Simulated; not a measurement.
## Cost against result

The pair of NH4⁺ (SMILES [NH4+], atoms 1–5) and OCS (SMILES O=C=S, atoms 6–8), both closed shells, in one local arrangement (a lower one may exist), relaxed at PBE0-D4/def2-TZVP:

```
atom    x (Å)    y (Å)    z (Å)
  N1  -0.0643  -0.0718  -1.5219
  H2  -0.5197   0.7660  -1.8877
  H3  -0.0210  -0.0223  -0.4849
  H4   0.8809  -0.1349  -1.9034
  H5  -0.5973  -0.8956  -1.8053
  O6   0.0481   0.0638   1.2458
  C7   0.1016   0.1142   2.4130
  S8   0.1718   0.1804   3.9444
```

Interaction energies are counterpoise-corrected; the time is that of the whole pair.

Computed with an electronic-structure code (basis: as named in each row); correlated methods freeze the cores. B3LYP uses VWN-RPA correlation. Extrapolation: Hartree–Fock as exp(−7.88 √X), correlation as X^−2.97.

Times are rough, for one single point on 4 threads of a shared host (Arm Neoverse V2).

The estimate by CCSD(T) at an estimated basis limit (MP2 extrapolated from triple and quadruple zeta, plus CCSD(T) − MP2 in triple zeta) is -52.0 kJ/mol.

| method | basis | time (s) | interaction energy (kJ/mol) | method less estimate |
| --- | --- | --- | --- | --- |
| HF | STO-3G | under 1 | -56.2 | -4.2 |
| PBE-D4 | STO-3G | under 1 | -77.0 | -25.0 |
| SPW92 | def2-SVP | under 1 | -66.3 | -14.3 |
| B3LYP-D4 | 6-31G | under 1 | -62.5 | -10.5 |
| PBE-D4 | def2-SVP | under 1 | -53.8 | -1.7 |
| PBE0-D4 | def2-SVP | under 1 | -53.9 | -1.9 |
| CCSD(T) | def2-SVP | 1 | -48.4 | 3.6 |
| PBE-D4 | def2-TZVPPD | 1 | -54.2 | -2.2 |
| revPBE-D4 | def2-TZVPPD | 1 | -50.7 | 1.4 |
| BLYP-D4 | def2-TZVPPD | 1 | -54.8 | -2.8 |
| PBE0-D4 | def2-TZVPPD | 2 | -54.0 | -2.0 |
| B3LYP-D4 | def2-TZVPPD | 2 | -55.7 | -3.7 |
| HSE06-D4 | def2-TZVPPD | 2 | -53.9 | -1.9 |
| wB97M-V | def2-SVP | 2 | -54.1 | -2.0 |
| r2SCAN-D4 | def2-TZVPPD | 2 | -51.3 | 0.7 |
| B2PLYP | def2-TZVPPD | 3 | -51.4 | 0.6 |
| wB97X-V | def2-TZVPPD | 4 | -50.9 | 1.1 |
| B97M-V | def2-TZVPPD | 4 | -51.3 | 0.7 |
| wB97M-V | def2-TZVPPD | 4 | -52.5 | -0.5 |
| MP2 | def2-QZVPPD | 8 | -50.2 | 1.8 |
| CCSD(T) | def2-TZVPPD | 49 | -50.3 | 1.7 |

T1 diagnostic: at most 0.021.
